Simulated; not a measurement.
Species: C2H6N, charge 0, doublet. C2H6N (SMILES CN[CH2], doublet).
B3LYP-D3(BJ)/def2-TZVP minimum from the program:
```
N
H 1 1.0087
C 1 1.3821 2 114.76
H 3 1.0801 1 117.00 2 33.44
H 3 1.0812 4 119.04 1 -149.23
C 1 1.4488 2 114.11 3 -142.72
H 6 1.0899 1 109.72 2 -45.31
H 6 1.0918 7 108.03 1 118.94
H 6 1.0982 7 108.88 8 116.98
```
Charge 0, spin multiplicity 2.

Atomisation energy term by term, kcal/mol (programs: the program). UHF or UKS for unpaired electrons; spin-orbit terms are left out. Correlated methods leave the cores frozen. Rows without X2C or -DK are non-relativistic. CBS(X,Y): correlation extrapolated as X^-3, Hartree-Fock from the larger set. A bracket is a step between two methods taken in the basis named. '+ core + X2C': CCSD(T) terms for core correlation (cc-pwCVTZ) and scalar relativity (cc-pVTZ-DK). For partners of very few electrons the exact lower level stands in for a higher one.

```csv
term,basis,kcal/mol
Hartree-Fock,cc-pVQZ,558.13
CCSD correlation,"CBS(cc-pVTZ,cc-pVQZ)",199.68
(T),"CBS(cc-pVTZ,cc-pVQZ)",10.86
CCSDT(Q) - CCSD(T),cc-pVDZ,0.51
core correlation,cc-pwCVTZ,2.92
scalar relativity,"X2C, cc-pVTZ-DK",-0.66
minus zero-point energy,"B3LYP-D3(BJ)/def2-TZVP, harmonic",-49.17
sum: D0,,722.3
```
